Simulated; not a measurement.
# singlet O2: levels of theory compared

We compute a comparison of 6 runs (B3LYP/STO-3G, BHLYP/STO-3G, HSE06/STO-3G, r2SCAN/STO-3G, CCSDT(Q)/STO-3G, FCI/STO-3G) of singlet O2. 

The calculation is run with an electronic-structure code.

35 further runs of the same task are left out: 14 that didn't finish, 21 set aside as unsound or not needed.

## Step 1: Starting point

O2 has 2 atoms, charge 0, and is taken as a singlet. As SMILES of the parent species, `O=O`. Geometry: relaxed at PBE0-D4/def2-TZVP. That shape belongs to the parent species and isn't relaxed for this state.

Bond lengths: O1–O2 1.193 Å.

## Step 2: A single-point energy at B3LYP/STO-3G (run 1)

run.yaml

```yaml
basis:
  gaussian: {orbitals: STO-3G}
crystal:
  periodic: [false, false, false]
  atoms:
    - symbol: O
      position_ang: [0.509550, -0.164850, 0.262450]
    - symbol: O
      position_ang: [-0.509550, 0.164850, -0.262450]
hamiltonian: {xc: {name: B3LYP}}
accuracy: high
```

Command:

```sh
$ dft run run.yaml --threads 1 --pin off --max-ram 3480MiB --events-out events.jsonl --progress --plain --runs-dir runs
```

The program printed:

```text
Warning: RAYON_NUM_THREADS=1 ignored (pool sized by the plan → 1); use --threads N
Functional definition: B3LYP
  name "B3LYP"
  parameter a0 = 0.2
  parameter ax = 0.72
  parameter ac = 0.81
  exchange = (1 - a0 - ax)*slater_x + ax*b88_x + a0*exact_x
  correlation = (1 - ac)*vwn_rpa_c + ac*lyp_c
149 factors; integrals over basis functions are off by at most 4.0e-8 eV
mean field evaluation 1: about -4032.4664 eV, gradient 7.2e0 eV
mean field evaluation 2: about -4032.6382 eV, gradient 6.4e-1 eV
mean field evaluation 4: about -4032.6298 eV, gradient 1.8e-1 eV
mean field evaluation 8: about -4032.6299 eV, gradient 5.0e-7 eV
mean field -4032.62991761 eV, -148.1964160574 hartree, gradient 1.2e-8 eV, S^2 0.000000; 0 other end points of the search recorded, 0 dependent functions left out
reference -4032.62993005 eV, -148.1964165147 hartree; 8, 8 occupied and 2, 2 virtual orbitals, 149 factors
Total energy: -4032.62993005 eV, -148.1964165147 hartree
```

Wall time 0.34 s (1 thread of Arm Neoverse V1, shared host).

## Step 3: The energy at BHLYP/STO-3G (run 2)

molecule.yaml

```yaml
crystal:
  periodic: [false, false, false]
  atoms:
    - {symbol: O, position_ang: [0.509550, -0.164850, 0.262450]}
    - {symbol: O, position_ang: [-0.509550, 0.164850, -0.262450]}
basis:
  gaussian: {orbitals: STO-3G}
hamiltonian: {xc: {name: BHLYP}}
accuracy: high
```

Command:

```sh
$ dft run molecule.yaml --threads 1 --pin off --max-ram 3480MiB --events-out events.jsonl --progress --plain --runs-dir runs
```

The program printed:

```text
Warning: RAYON_NUM_THREADS=1 ignored (pool sized by the plan → 1); use --threads N
Functional definition: BHLYP
  name "BHLYP"
  parameter a = 0.5
  exchange = (1 - a)*b88_x + a*exact_x
  correlation = lyp_c
149 factors; integrals over basis functions are off by at most 4.0e-8 eV
mean field evaluation 1: about -4031.0853 eV, gradient 7.0e0 eV
mean field evaluation 2: about -4031.2282 eV, gradient 5.2e-1 eV
mean field evaluation 4: about -4031.2584 eV, gradient 2.4e-1 eV
mean field evaluation 8: about -4031.2586 eV, gradient 2.1e-7 eV
mean field -4031.25863248 eV, -148.1460222585 hartree, gradient 7.3e-9 eV, S^2 0.000000; 0 other end points of the search recorded, 0 dependent functions left out
reference -4031.25864106 eV, -148.1460225738 hartree; 8, 8 occupied and 2, 2 virtual orbitals, 149 factors
Total energy: -4031.25864106 eV, -148.1460225738 hartree
```

It took 0.32 s on 1 thread of Arm Neoverse V1, shared host.

Runs 3 to 5 aren't shown in full; the table further down has their settings and results.

## Step 4: The energy at FCI/STO-3G (run 6)

run.yaml

```yaml
crystal:
  periodic: [false, false, false]
  atoms:
    - {symbol: O, position_ang: [0.509550, -0.164850, 0.262450]}
    - {symbol: O, position_ang: [-0.509550, 0.164850, -0.262450]}
basis:
  gaussian: {orbitals: STO-3G}
correlation: {method: fci, frozen_orbitals: {O: 1}}
accuracy: high
```

Command:

```sh
$ dft run run.yaml --threads 1 --pin off --max-ram 3480MiB --events-out events.jsonl --progress --plain --runs-dir runs
```

The program printed, cut to the lines that bear on the results:

```text
Warning: RAYON_NUM_THREADS=1 ignored (pool sized by the plan → 1); use --threads N
Functional definition: HF
  name "HF"
[...]
149 factors; integrals over basis functions are off by at most 4.0e-8 eV
[...]
mean field -4015.02736412 eV, -147.5495341480 hartree, gradient 2.5e-8 eV, S^2 0.000000; 2 other end points of the search recorded, 0 dependent functions left out; unrestricted orbitals would lower it
[...]
unrestricted determinant -4016.68476781 eV, -147.6104426102 hartree, S^2 1.0022
2 core orbitals not correlated: weight in the atoms' cores, before any rotation towards them, 1.000 or more for the frozen orbitals, at most 0.000 for the correlated occupied ones
reference -4015.02736412 eV, -147.5495341480 hartree; 6, 6 occupied and 2, 2 virtual orbitals, 149 factors
state -4019.11642847 eV, -147.6998044913 hartree
Total energy: -4019.11642847 eV, -147.6998044913 hartree
```

Run time: 0.06 s. Hardware: 1 thread of Arm Neoverse V1, shared host.

## Step 5: All runs side by side

```csv
run,level,frozen core orbitals,energy (Eh),wall time
1,B3LYP/STO-3G,–,-148.196417,0.34 s
2,BHLYP/STO-3G,–,-148.146023,0.32 s
3,HSE06/STO-3G,–,-148.070509,0.48 s
4,r2SCAN/STO-3G,–,-148.160420,1.9 s
5,CCSDT(Q)/STO-3G,2,-147.700095,0.34 s
6,FCI/STO-3G,2,-147.699804,0.06 s
```

## Step 6: What came out

```
                                          quantity          value
                               run 6: total energy  -147.69980 Eh
run 6: correlation energy (2 core orbitals frozen)     -150.3 mEh
```

What this shows: Against full CI in this basis: CCSDT(Q) -0.3 mEh. Totals of different functionals can't be ranked against each other. In run 5 the log says that unrestricted orbitals would lower the reference, so the values rest on an unstable closed-shell determinant (other closed-shell runs at this shape may share the fault). In runs 1, 2, 3, 4, 5, 6 the basis is minimal, so the values are rough. All runs together took 3.5 s, the longest 1.9 s.
